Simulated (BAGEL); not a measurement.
# HF/def2-SVPD (density fitting with qzvpp-jkfit) run of C3H2FN (SMILES C=C(F)C#N)

Aim: the energy change on altering one bond length of C3H2FN at HF/def2-SVPD (density fitting with qzvpp-jkfit), from 2 runs. 

Program for the calculation: BAGEL 1.2.2.

2 further runs of the same task are left out: 2 set aside as unsound or not needed.

**1. The molecule**

The species is C3H2FN (7 atoms), meant as a singlet with charge 0. SMILES: `C=C(F)C#N`. The coordinates come from a GFN2-xTB relaxation.

Bond lengths: C1–C2 1.327 Å, C2–F3 1.346 Å, C2–C4 1.421 Å, C4–N5 1.145 Å, C1–H6 1.074 Å, C1–H7 1.076 Å. Angles: C1–C2–F3 121.3°, C1–C2–C4 124.0°, F3–C2–C4 114.6°, C2–C4–N5 179.4°, C2–C1–H6 120.6°, C2–C1–H7 120.9°, H6–C1–H7 118.5°.

**2. A single-point energy at HF/def2-SVPD (density fitting with qzvpp-jkfit)**

input.json reads:

```json
{ "bagel": [

{
  "title": "molecule",
  "basis": "def2-svpd.json",
  "df_basis": "qzvpp-jkfit",
  "angstrom": true,
  "geometry": [
    { "atom": "C", "xyz": [    0.811480,   -0.135480,    0.675270 ] },
    { "atom": "C", "xyz": [   -0.170530,   -0.354170,   -0.189770 ] },
    { "atom": "F", "xyz": [   -0.473520,   -1.597990,   -0.604850 ] },
    { "atom": "C", "xyz": [   -0.979290,    0.671270,   -0.750470 ] },
    { "atom": "N", "xyz": [   -1.623990,    1.504920,   -1.196950 ] },
    { "atom": "H", "xyz": [    1.043180,    0.862200,    0.998460 ] },
    { "atom": "H", "xyz": [    1.392680,   -0.950760,    1.068310 ] }
  ]
},
{
  "title": "hf"
},
{
  "title": "print",
  "file": "orbitals.molden",
  "orbitals": true
}

]}
```

The basis set def2-SVPD is read from a file made from the Basis Set Exchange's data (not shown).

The run is started by

```bash
$ BAGEL_NUM_THREADS=1 BAGEL input.json > input.out
```

Output:

```text
* using 1 threads per process

  ===============================================================
  ===============================================================

  *** Geometry ***

  { "atom" : "C", "xyz" : [      1.533475,     -0.256020,      1.276075 ] },
  { "atom" : "C", "xyz" : [     -0.322255,     -0.669284,     -0.358613 ] },
  { "atom" : "F", "xyz" : [     -0.894823,     -3.019763,     -1.143001 ] },
  { "atom" : "C", "xyz" : [     -1.850590,      1.268516,     -1.418183 ] },
  { "atom" : "N", "xyz" : [     -3.068896,      2.843887,     -2.261908 ] },
  { "atom" : "H", "xyz" : [      1.971324,      1.629322,      1.886816 ] },
  { "atom" : "H", "xyz" : [      2.631784,     -1.796676,      2.018813 ] },

  Number of auxiliary basis functions:      415

  Since a DF basis is specified, we compute 2- and 3-index integrals:
    o Being stored without compression. Storage requirement is 0.047 GB

  Number of basis functions:      119
  Number of electrons      :       36

    * METHOD: MOLECULE                             0.53

  *** RHF ***

  === Nuclear Repulsion ===
   142.2618623966

      * DIIS with orbital gradients will be used.

  === RHF iteration (def2-svpd.json) ===
      0       -268.14449498          0.01810964           0.16
      1       -268.28043009          0.01477077           0.18
      2       -268.40371053          0.00218610           0.17
      3       -268.40704515          0.00105493           0.17
      4       -268.40787771          0.00022279           0.17
      5       -268.40792697          0.00008640           0.16
      6       -268.40793690          0.00003399           0.16
      7       -268.40793907          0.00001366           0.13
      8       -268.40793934          0.00000705           0.10
      9       -268.40793941          0.00000420           0.11
     10       -268.40793944          0.00000259           0.11
     11       -268.40793946          0.00000099           0.11
     12       -268.40793946          0.00000047           0.14
     13       -268.40793946          0.00000022           0.14
     14       -268.40793946          0.00000010           0.14
     15       -268.40793946          0.00000005           0.16
     16       -268.40793946          0.00000003           0.15
     17       -268.40793946          0.00000002           0.13
     18       -268.40793946          0.00000001           0.13
    * SCF iteration converged.

    * Permanent dipole moment:
           (   -1.110175,     0.368411,    -0.901506) a.u.

    * METHOD: HF                                   3.04

    * METHOD: PRINT                                0.03

  ===============================================================
```

Wall time 4.2 s (1 thread of Intel Xeon at 2.50GHz (Skylake/Cascade Lake), shared host).

**3. The distorted shape**

input.json reads:

```json
{ "bagel": [

{
  "title": "molecule",
  "basis": "def2-svpd.json",
  "df_basis": "qzvpp-jkfit",
  "angstrom": "true",
  "geometry": [
    { "atom": "C", "xyz": [       0.776728,      -0.285119,       0.626796 ] },
    { "atom": "C", "xyz": [      -0.205282,      -0.503809,      -0.238244 ] },
    { "atom": "F", "xyz": [      -0.508272,      -1.747629,      -0.653324 ] },
    { "atom": "C", "xyz": [      -1.014042,       0.521631,      -0.798944 ] },
    { "atom": "N", "xyz": [      -1.658742,       1.355281,      -1.245424 ] },
    { "atom": "H", "xyz": [       1.043180,       0.862200,       0.998460 ] },
    { "atom": "H", "xyz": [       1.357928,      -1.100399,       1.019836 ] }
  ]
},

{ "title": "hf", "charge": 0 },

{ "title": "print", "file": "orbitals.molden", "orbitals": "true" }

]}
```

The basis set def2-SVPD is read from a file made from the Basis Set Exchange's data (not shown).

The run is started by

```bash
$ BAGEL_NUM_THREADS=1 BAGEL input.json > input.out
```

Output:

```text
* using 1 threads per process

  ===============================================================
  ===============================================================

  *** Geometry ***

  { "atom" : "C", "xyz" : [      1.467803,     -0.538797,      1.184473 ] },
  { "atom" : "C", "xyz" : [     -0.387927,     -0.952061,     -0.450216 ] },
  { "atom" : "F", "xyz" : [     -0.960495,     -3.302540,     -1.234603 ] },
  { "atom" : "C", "xyz" : [     -1.916262,      0.985740,     -1.509785 ] },
  { "atom" : "N", "xyz" : [     -3.134568,      2.561110,     -2.353510 ] },
  { "atom" : "H", "xyz" : [      1.971324,      1.629322,      1.886816 ] },
  { "atom" : "H", "xyz" : [      2.566112,     -2.079453,      1.927211 ] },

  Number of auxiliary basis functions:      415

  Since a DF basis is specified, we compute 2- and 3-index integrals:
    o Being stored without compression. Storage requirement is 0.047 GB

  Number of basis functions:      119
  Number of electrons      :       36

    * METHOD: MOLECULE                             0.54

  *** RHF ***

  === Nuclear Repulsion ===
   141.6588323895

      * DIIS with orbital gradients will be used.

  === RHF iteration (def2-svpd.json) ===
      0       -268.12888067          0.01795694           0.11
      1       -268.26742421          0.01467238           0.09
      2       -268.39031191          0.00217034           0.10
      3       -268.39365042          0.00106091           0.10
      4       -268.39447085          0.00021429           0.10
      5       -268.39451479          0.00007829           0.13
      6       -268.39452264          0.00002922           0.15
      7       -268.39452410          0.00001089           0.15
      8       -268.39452426          0.00000558           0.11
      9       -268.39452430          0.00000332           0.13
     10       -268.39452432          0.00000201           0.13
     11       -268.39452433          0.00000080           0.12
     12       -268.39452433          0.00000040           0.11
     13       -268.39452433          0.00000019           0.13
     14       -268.39452433          0.00000008           0.12
     15       -268.39452433          0.00000004           0.10
     16       -268.39452433          0.00000003           0.11
     17       -268.39452433          0.00000001           0.12
     18       -268.39452433          0.00000001           0.12
    * SCF iteration converged.

    * Permanent dipole moment:
           (   -1.115599,     0.362712,    -0.906847) a.u.

    * METHOD: HF                                   2.55

    * METHOD: PRINT                                0.02

  ===============================================================
```

It took 3.9 s on 1 thread of Intel Xeon at 2.50GHz (Skylake/Cascade Lake), shared host.

**4. What came out**

Level: HF/def2-SVPD (density fitting with qzvpp-jkfit).

| quantity | value |
| --- | --- |
| first shape: total energy | -268.40794 Eh |
| first shape: dipole moment | 3.75 D |
| first shape: HOMO energy | -11.23 eV |
| first shape: LUMO energy | 1.89 eV |
| first shape: HOMO–LUMO gap | 13.12 eV |
| distorted shape: total energy | -268.39452 Eh |
| distorted shape: dipole moment | 3.77 D |
| distorted shape: HOMO energy | -11.24 eV |
| distorted shape: LUMO energy | 1.90 eV |
| distorted shape: HOMO–LUMO gap | 13.14 eV |
| energy change with the C1–H6 bond stretched from 1.074 to 1.235 Å | 0.365 eV |

With the C1–H6 bond stretched from 1.074 to 1.235 Å the energy rises by 0.37 eV (8.4 kcal/mol). The first shape isn't relaxed at this level, so the change isn't measured from a minimum.
